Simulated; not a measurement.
in.yaml

```yaml
crystal:
  periodic: [false, false, false]
  atoms:
    - {symbol: B, position_ang: [0.000000, 0.000000, 0.328680]}
    - {symbol: O, position_ang: [0.000000, 0.000000, 1.526641]}
    - {symbol: H, position_ang: [0.000000, 0.000000, -1.855320]}
basis:
  gaussian: {orbitals: cc-pVDZ}
correlation: {method: fic_mrcisd_q, electrons: valence, active_space: {window: {electrons: 2, orbitals: 2}, states: [{multiplicity: 1, irrep: T2g, weights: [1]}]}}
scf: {lower_state_search: off}
```

```sh
$ dft run in.yaml --threads 1 --pin off --events-out ev --progress --plain --max-ram 2393MiB
```

One thing in this input was set wrong on purpose, beside settings that are merely unusual. What is the gravest fault, and what does the program do?

Irrep not in the group. How the run ends: stopped by an error.
```
these checks for a lower state are left out or cut short: stability, starts, cluster_reference, orbital_swaps, neighbouring_geometries, increment
546 factors; integrals over basis functions are off by at most 1.4e-7 eV
mean field evaluation 1: about -2717.2861 eV, gradient 4.1e1 eV
mean field evaluation 2: about -2717.2881 eV, gradient 4.1e1 eV
mean field evaluation 4: about -2721.4419 eV, gradient 3.2e0 eV
mean field evaluation 8: about -2721.5180 eV, gradient 1.0e-1 eV
a density is far from that of the atoms, so the factors are made again for it
571 factors; integrals over basis functions are off by at most 1.8e-7 eV
mean field evaluation 16: about -2717.2861 eV, gradient 4.1e1 eV
mean field -2721.51801196 eV, -100.0139422283 hartree, gradient 1.6e-6 eV, S^2 0.000000; 1 other end points of the search recorded, 0 dependent functions left out
reference -2721.51801196 eV, -100.0139422283 hartree; 7, 7 occupied and 26, 26 virtual orbitals, 571 factors
Error: the irrep T2g is not accepted for these orbitals, which take A1, B1, B2, A2, or 1 to 4
```

Cost: the run behind this (3 atoms in its input) lasted 0.24 s of wall time on one thread of Arm Neoverse V1. The host was shared, so the time is rough. The program was a development build.
